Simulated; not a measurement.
Born–Oppenheimer molecular dynamics of CH$_{5}$B (7 atoms, charge 0, multiplicity 1). It starts from a relaxed structure.

Level of theory: RKS PBE-D4/cc-pVDZ.

```yaml
ensemble: NVE (velocity Verlet)
time_step: 0.5 fs
steps_asked: 166
starting_velocities_drawn_for: 300 K
masses: H 2.014 u
seed: 905436
```

First frame:

```xyz
7
Properties=species:S:1:pos:R:3
B 0.017 0.016 -0.010
H 0.002 -0.043 1.207
C 1.362 0.082 -0.788
H 1.612 -1.006 -0.916
H 1.308 0.492 -1.815
H 2.219 0.514 -0.235
H -1.046 -0.055 -0.602
```

What does the run give?

All steps were run.

| Property | Result |
| --- | --- |
| steps done | 166 |
| time covered | 83 fs |
| mean temperature over the second half | 142 K |
| spread of the potential energy over the second half | 2.8 meV per atom |
| mean potential energy of the second half above the start | 14.7 meV per atom |

The conserved energy stayed within 0.099 meV per atom of its start (net change 0.085 meV per atom), so the integration is sound. Over the second half the temperature averaged 0.47 of the 300 K drawn at the start: a run that starts near a minimum puts about half its kinetic energy into the potential. A run of 0.083 ps of so small a system gives no equilibrium averages.

What happens to the structure?

The same pairs are bonded in the first frame and the last. Pairs count as bonded within 1.25 times the sum of covalent radii (0.12 Å more for H–H). Another seed would give other details.

How do temperature and energy run in time?


| time (fs) | T (K) | potential energy less start (eV) | conserved less start (meV/atom) |
| --- | --- | --- | --- |
| 0 | 300 | 0.000 | 0.00 |
| 6.5 | 162 | 0.089 | 0.03 |
| 13 | 78 | 0.144 | 0.08 |
| 19.5 | 184 | 0.076 | 0.08 |
| 26 | 123 | 0.115 | 0.08 |
| 32.5 | 117 | 0.119 | 0.05 |
| 39 | 225 | 0.049 | 0.03 |
| 45.5 | 173 | 0.082 | 0.04 |
| 52 | 90 | 0.136 | 0.07 |
| 58.5 | 108 | 0.124 | 0.08 |
| 65 | 166 | 0.087 | 0.05 |
| 71.5 | 181 | 0.077 | 0.04 |
| 78 | 151 | 0.097 | 0.04 |

Run time: 80 s on 1 thread of Intel(R) Xeon(R) 6975P-C (Granite Rapids) (shared host), peak memory 0.098 GiB.
